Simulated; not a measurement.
Reactions of `C=NC(C)(O)F`.

Isolated molecules relaxed with PBE0-D4/def2-TZVP; ΔE leaves out vibrations. CCSD(T)/CBS adds triple-zeta CCSD(T) − MP2 to the extrapolated MP2 energy (def2 sets, frozen cores). This one scheme is used for every species. One conformer a species, not always the lowest.

Problem. Order these by ΔE at CCSD(T)/CBS, lowest first. (Estimate.)
A. `C=NC(C)(O)F` + H₂ → `C=NC(C)O` + H–F
B. `C=NC(C)(O)F` + NH₃ → `C=NC(C)(N)F` + H₂O
C. `C=NC(C)(O)F` → `CC(N)(F)C=O`

Solution. A (-0.56 eV), C (-0.19 eV), B (-0.05 eV).

Largest T1 diagnostic: 0.013, for `CC(N)(F)C=O`.

Wall-clock times of runs on species here: PBE0-D4/def2-TZVP relaxation (8 runs), 0.15 to 66 s each. They ran on 2 to 4 threads of various AMD EPYC and Arm Neoverse processors (where recorded). Some shared hosts; development build.
